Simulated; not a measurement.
Zinc-blende MgS (metastable phase) was calculated with HSE06-D3(BJ) (PAW).

Run with plane-wave cutoff 460 eV, 8×8×8 k mesh, Fermi–Dirac smearing 0.01 eV, scalar-relativistic PAW data made under PBE.

A third-order Birch–Murnaghan fit to the energies gives V0 = 21.825 Å³/atom, B0 = 64.9 GPa, B′ = 4.0.

| V (Å³/atom) | P (GPa) |
|---|---|
| 20.732 | ? |
| 21.278 | 1.73 |
| 21.703 | ? |
| 22.369 | ? |
| 22.678 | -2.31 |

Q: Estimate the withheld pressures from this fit; the answers are the runs' own values.

A: 
- 20.732, P (GPa): 3.69
- 21.703, P (GPa): 0.37
- 22.369, P (GPa): -1.52

The formula P = (3/2) B0 (x^(7/3) − x^(5/3)) [1 + (3/4)(B′ − 4)(x^(2/3) − 1)] with x = V0/V meets the computed pressures within 0.01 GPa when these rounded values are put in.
